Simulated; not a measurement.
`Cc1ccon1` → `[CH2]` (triplet) + `c1cnoc1`  (formal loss of a carbene)

Program: an electronic-structure code. Geometries: PBE0-D4/def2-TZVP. ΔE: electronic, gas phase. CCSD(T)/CBS is the MP2 limit (def2-TZVPP, def2-QZVPP) plus CCSD(T) − MP2 in def2-TZVPP, frozen cores. This one scheme is used for every species. DFT in def2-TZVPP. B3LYP here is the variant with VWN-RPA as its local correlation; programs differ in this. Triplets are unrestricted, without spin–orbit coupling.

`Cc1ccon1`:

```xyz
11

C     1.018    1.123    0.803
C     0.206    0.248   -0.080
C    -0.672   -0.810    0.283
C    -1.136   -1.252   -0.905
O    -0.604   -0.547   -1.902
N     0.244    0.400   -1.376
H     1.715    0.532    1.401
H     0.379    1.679    1.492
H     1.586    1.833    0.203
H    -0.912   -1.173    1.269
H    -1.824   -2.033   -1.189
```

`[CH2]` (triplet):

Cartesian coordinates in Å:
```
C -0.053 -0.166 0.214
H -0.247 -0.638 -0.737
H 0.300 0.805 0.523
```

`c1cnoc1`:

Cartesian coordinates in Å:
```
C -0.034 -0.345 0.699
C 0.463 -0.827 -0.535
N 0.345 0.054 -1.487
O -0.237 1.152 -0.906
C -0.455 0.901 0.385
H -0.071 -0.842 1.653
H 0.903 -1.788 -0.762
H -0.913 1.696 0.953
```

CCSD(T)/CBS gives +455.3 kJ/mol.

(1) Another level gave +439.0 kJ/mol. Which?
A. PBE0/def2-TZVPP
B. BHLYP/def2-TZVPP
C. ωB97M-V/def2-TZVPP
D. B3LYP/def2-TZVPP

Largest T1 diagnostic among the species: 0.016.

Answers

(1) D. B3LYP 439.0, BHLYP 431.4, ωB97M-V 458.3, PBE0 449.4 kJ/mol.

From r2SCAN to r2SCAN0 (25 % exact exchange), in def2-TZVPP and without D4, ΔE moves by −3.5 kJ/mol. Leaving LDA and LC-ωPBE aside and taking each functional with its dispersion term where it has one, the values, not all of them listed here, spread over 35.8 kJ/mol, from r2SCAN0-D4 to ωB97X-V. LDA lies +75.4 kJ/mol from PBE without D4.

CCSD(T)/CBS has its own doubt, a few kJ/mol and more with outer-core shells, so smaller differences from it don't rank the levels.

Wall-clock times of runs on species here (3 to 11 atoms): LC-wPBE/def2-TZVPP single point (3 runs), 0.55 to 2.7 s each on 2 to 4 threads; r2SCAN0-D4/def2-TZVPP single point (3 runs), 0.81 to 5.5 s each on 2 to 4 threads; B97M-V/def2-TZVPP single point (3 runs), 1.1 to 9.5 s each on 2 to 4 threads; CCSD(T)/def2-QZVPP single point, 5.5 s on 2 threads; MP2/def2-QZVPP single point (2 runs), 9.5 to 32 s each on 4 threads; PBE0-D4/def2-TZVP vibrational analysis (3 runs), 1.9 s to 2.7 min each on 2 to 4 threads. They ran on various AMD EPYC and Arm Neoverse processors. The hosts were shared, and the program was a development build.
